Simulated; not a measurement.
A nudged elastic band was laid between two geometries of CH$_{5}$AlO (8 atoms, charge 0, multiplicity 1).

Theory: RKS PBE0-D4/def2-SVP.

```
movable images  : 9
climbing image  : yes
spring          : 5.0 eV/Å²
optimiser       : quadratic models (default)
start path      : through a guess of the saddle point
force threshold : 0.05 eV/Å
iteration limit : 60
end points      : relaxed
```

Image 0:

```xyz
8
Properties=species:S:1:pos:R:3
Al 0.574 -0.027 -0.079
C 1.000 -0.068 1.826
H 0.145 -0.329 2.470
H 1.806 -0.794 2.027
H 1.380 0.914 2.157
H 1.650 0.274 -1.203
O -0.995 -0.308 -0.690
H -1.782 -0.507 -0.182
```

Image 10:

```xyz
8
Properties=species:S:1:pos:R:3
Al -1.237 0.872 -1.618
C 1.598 -0.083 1.629
H 0.694 -0.145 1.008
H 1.614 -0.915 2.347
H 1.605 0.870 2.175
H 2.488 -0.141 0.987
O -1.427 -0.315 -0.432
H -1.557 -0.990 0.229
```

**Question.** What changes between the two ends?

**Answer.** Bonds broken: Al1–C2, Al1–H6. Bonds formed: C2–H6. CH5AlO becomes AlHO + CH4.

**Question.** Give the energies along the band, and the barrier.

**Answer.** It converged. The highest image is number 5 of 0 to 10, 334.8 kJ/mol above the first end and 288.2 kJ/mol above the last; the last end lies 46.6 kJ/mol above the first. Beside the main top the profile has a ripple of under 15 meV (maxima at images 1, 5), which may be a very shallow well or noise. A structure lower than the first end lies on the path between it and the top, so the climb from that side starts below the end, which may itself be a saddle point or a shallow side well. Neighbouring images differ by up to 3.2 eV, so the band resolves the path poorly. A vibrational analysis at the climbing image gives one clearly imaginary mode, 1425i cm⁻¹: a first-order saddle point. The orbitals stay closed-shell, which can raise the energy where a bond breaks towards radicals; this wasn't checked here.

| image | path coordinate (Å) | energy (kJ/mol) | Al1–C2 (Å) | Al1–H6 (Å) | C2–H6 (Å) |
| --- | --- | --- | --- | --- | --- |
| 0 | 0.00 | 0.0 | 1.95 | 1.58 | 3.12 |
| 1 | 1.17 | 0.5 | 1.95 | 1.58 | 3.13 |
| 2 | 2.33 | 0.3 | 1.95 | 1.58 | 3.13 |
| 3 | 3.50 | -2.0 | 1.94 | 1.59 | 3.13 |
| 4 | 4.66 | 30.2 | 1.91 | 1.56 | 2.79 |
| 5 | 5.83 | 334.8 | 2.16 | 1.58 | 1.73 |
| 6 | 6.91 | 71.9 | 3.00 | 2.29 | 1.11 |
| 7 | 7.98 | 49.5 | 3.73 | 3.18 | 1.10 |
| 8 | 9.06 | 48.2 | 3.93 | 3.65 | 1.10 |
| 9 | 10.14 | 46.6 | 4.35 | 4.39 | 1.10 |
| 10 | 11.21 | 46.6 | 4.41 | 4.66 | 1.10 |

**Question.** What is the geometry of the highest image?

**Answer.** 
```xyz
8
Properties=species:S:1:pos:R:3
Al 0.267 0.210 -0.365
C 1.157 0.018 1.598
H 0.296 0.380 2.191
H 1.223 -1.087 1.628
H 2.083 0.445 2.011
H 1.608 0.857 0.159
O -1.114 -0.773 -0.091
H -1.743 -0.896 -0.806
```

The band took 46 iterations and about 14 core-minutes.

Time of the run: 14 min on 1 thread of Arm Neoverse V1 (shared host), peak memory 0.13 GiB.
